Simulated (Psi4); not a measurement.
**[PHF3]+ (SMILES F[PH+](F)F): MP4/6-31G(d) (Cartesian functions)**

Aim: the energy difference between two shapes of [PHF3]+ at MP4/6-31G* (Cartesian functions), from 2 runs. 

Program for the calculation: Psi4 1.11.

2 further runs of the same task are left out: 2 set aside as unsound or not needed.

## 1. The molecule

[PHF3]+: 5 atoms, total charge +1, spin state singlet. As SMILES, `F[PH+](F)F`. The shape is that of a GFN2-xTB optimisation.

Bond lengths: F1–P2 1.523 Å, P2–F3 1.524 Å, P2–F4 1.524 Å, P2–H5 1.373 Å. Angles: F1–P2–F3 103.7°, F1–P2–F4 103.7°, F3–P2–F4 103.7°, F1–P2–H5 114.8°, F3–P2–H5 114.7°, F4–P2–H5 114.8°.

## 2. A single-point energy at MP4/6-31G(d) (Cartesian functions)

Contents of f3hp.in:

```
memory 1600 MB

molecule geom {
  1 1
  F     -0.656630    -0.057650     1.326690
  P      0.069480     0.083300    -0.005190
  F      0.694150    -1.289710    -0.222090
  F     -1.059590     0.131070    -1.027050
  H      0.952580     1.133000    -0.072370
}

set scf_type pk
set freeze_core true

energy("mp4/6-31G*")
print_variables()
```

On the command line:

```sh
$ psi4 -n 1 f3hp.in f3hp.out
```

f3hp.out:

```text
[...]
  Running in c1 symmetry.
[...]
  Nuclear repulsion =  205.959217613234301
[...]
  Multiplicity = 1
[...]
  Nalpha       = 21
  Nbeta        = 21
[...]
    Number of basis functions: 66
[...]
   @RHF iter   1:  -639.26973174080422    1.40202e-01   7.62235e-03 DIIS/ADIIS
[...]
   @RHF iter  11:  -639.38680837924721   -2.27374e-13   2.37964e-09 DIIS
[...]
    Orbital Energies [Eh]
    ---------------------
    Doubly Occupied:
       1A    -80.499907     2A    -26.647223     3A    -26.647192
       4A    -26.647004     5A     -8.019489     6A     -5.917905
       7A     -5.917899     8A     -5.915505     9A     -1.991317
      10A     -1.935452    11A     -1.935268    12A     -1.225610
      13A     -1.085069    14A     -1.079589    15A     -1.079569
      16A     -1.003945    17A     -1.003914    18A     -0.966584
      19A     -0.966506    20A     -0.948716    21A     -0.928976
[...]
  @RHF Final Energy:  -639.38680837924721
   => Energetics <=
    Nuclear Repulsion Energy =            205.9592176132343013
    One-Electron Energy =               -1285.9667749167210786
    Two-Electron Energy =                 440.6207489242394786
    Total Energy =                       -639.3868083792472135
[...]
 Multipole Moments:
 ------------------------------------------------------------------------------------
     Multipole            Electronic (a.u.)      Nuclear  (a.u.)        Total (a.u.)
 ------------------------------------------------------------------------------------
 L = 1.  Multiply by 2.5417464519 to convert [e a0] to [Debye]
 Dipole X            :         -0.2245526            1.2778221            1.0532694
 Dipole Y            :         -0.2641302            1.5201012            1.2559711
 Dipole Z            :          0.0174968           -0.0970402           -0.0795434
 Magnitude           :                                                    1.6410871
[...]
      * MP2 total energy:                   -640.006706168830
[...]
      * MP3 total energy:                   -640.000448287997
[...]
```

Wall time 5.1 s (1 thread of AMD EPYC 9R45 (Zen 5), shared host); peak memory 0.31 GiB.

## 3. The distorted shape at the same level

Contents of input.json:

```json
{
 "schema_name": "qcschema_input",
 "schema_version": 1,
 "molecule": {
  "schema_name": "qcschema_molecule",
  "schema_version": 2,
  "symbols": ["F", "P", "F", "F", "H"],
  "geometry": [-1.19896131, -0.15154092, 2.33871749, 0.0811524, 0.05631762, -0.08395675, 1.23665567, -2.44901136, -0.51975972, -1.92571407, 0.11465913, -1.88627737, 1.8360957, 2.02552184, -0.00642129],
  "molecular_charge": 1,
  "molecular_multiplicity": 1
 },
 "driver": "energy",
 "model": {
  "method": "mp4",
  "basis": "6-31G*"
 },
 "keywords": {
  "scf_type": "pk",
  "freeze_core": true
 }
}
```

On the command line:

```sh
$ psi4 --qcschema input.json -n 1 --memory 1600MB
```

stdout:

```text
[...]
  Running in c1 symmetry.
[...]
  Nuclear repulsion =  215.269915214771260
[...]
  Multiplicity = 1
[...]
  Nalpha       = 21
  Nbeta        = 21
[...]
    Number of basis functions: 66
[...]
   @RHF iter   1:  -639.28029748003087    5.37849e-01   7.23075e-03 ADIIS/DIIS
[...]
   @RHF iter  11:  -639.38065801732500    2.27374e-13   5.31893e-09 DIIS
[...]
    Orbital Energies [Eh]
    ---------------------
    Doubly Occupied:
       1A    -80.475762     2A    -26.664078     3A    -26.649433
       4A    -26.643797     5A     -8.002918     6A     -5.902108
       7A     -5.901323     8A     -5.898112     9A     -2.040346
      10A     -1.973595    11A     -1.955324    12A     -1.231968
      13A     -1.114480    14A     -1.110015    15A     -1.107512
      16A     -1.030982    17A     -1.027313    18A     -0.988197
      19A     -0.978916    20A     -0.958502    21A     -0.918697
[...]
  @RHF Final Energy:  -639.38065801732500
   => Energetics <=
    Nuclear Repulsion Energy =            215.2699152147712596
    One-Electron Energy =               -1304.1543920562589847
    Two-Electron Energy =                 449.5038188241625789
    Total Energy =                       -639.3806580173250040
[...]
 Multipole Moments:
 ------------------------------------------------------------------------------------
     Multipole            Electronic (a.u.)      Nuclear  (a.u.)        Total (a.u.)
 ------------------------------------------------------------------------------------
 L = 1.  Multiply by 2.5417464519 to convert [e a0] to [Debye]
 Dipole X            :         -0.4184425            1.2868363            0.8683937
 Dipole Y            :         -0.3249032            1.4916784            1.1667753
 Dipole Z            :         -0.1171478            0.0062945           -0.1108533
 Magnitude           :                                                    1.4586846
[...]
      * MP2 total energy:                   -639.987661546622
[...]
      * MP3 total energy:                   -639.984402812345
[...]
```

The result, in JSON:

```text
{
 "driver": "energy",
 "model": {
  "method": "mp4",
  "basis": "6-31G*"
 },
 "success": true,
 "return_result": -640.0129458623705,
 "properties": {
  "calcinfo_nbasis": 66,
  "calcinfo_nmo": 66,
  "calcinfo_nalpha": 21,
  "calcinfo_nbeta": 21,
  "calcinfo_natom": 5,
  "nuclear_repulsion_energy": 215.26991521477126,
  "return_energy": -640.0129458623705,
  "scf_one_electron_energy": -1304.154392056259,
  "scf_two_electron_energy": 449.5038188241626,
  "scf_dipole_moment": [0.8683937114185292, 1.1667752793153006, -0.11085331105917795],
  "scf_total_energy": -639.380658017325,
  "scf_iterations": 11,
  "mp2_same_spin_correlation_energy": -0.16899567717720793,
  "mp2_opposite_spin_correlation_energy": -0.43800785211964727,
  "mp2_singles_energy": 0.0,
  "mp2_doubles_energy": -0.6070035292968552,
  "mp2_correlation_energy": -0.6070035292968552,
  "mp2_total_energy": -639.9876615466219
 }
}
```

Wall time 5.1 s (1 thread of AMD EPYC 9R45 (Zen 5), shared host); peak memory 0.31 GiB.

## 4. What came out

Level: MP4/6-31G* (Cartesian functions), 8 core orbitals frozen.

| quantity | value |
| --- | --- |
| first shape: total energy | -640.03282 Eh |
| first shape: HOMO energy (Hartree–Fock orbitals) | -25.28 eV |
| first shape: LUMO energy (Hartree–Fock orbitals) | -2.87 eV |
| first shape: HOMO–LUMO gap (Hartree–Fock orbitals) | 22.41 eV |
| first shape: correlation energy (8 core orbitals frozen) | -646.0 mEh |
| distorted shape: total energy | -640.01295 Eh |
| distorted shape: HOMO energy (Hartree–Fock orbitals) | -25.00 eV |
| distorted shape: LUMO energy (Hartree–Fock orbitals) | -2.38 eV |
| distorted shape: HOMO–LUMO gap (Hartree–Fock orbitals) | 22.62 eV |
| distorted shape: correlation energy (8 core orbitals frozen) | -632.3 mEh |
| energy change with the atoms displaced | 0.541 eV |

In words: With the atoms displaced the energy rises by 0.54 eV (52.2 kJ/mol). The first shape isn't relaxed at this level, so the change isn't measured from a minimum.
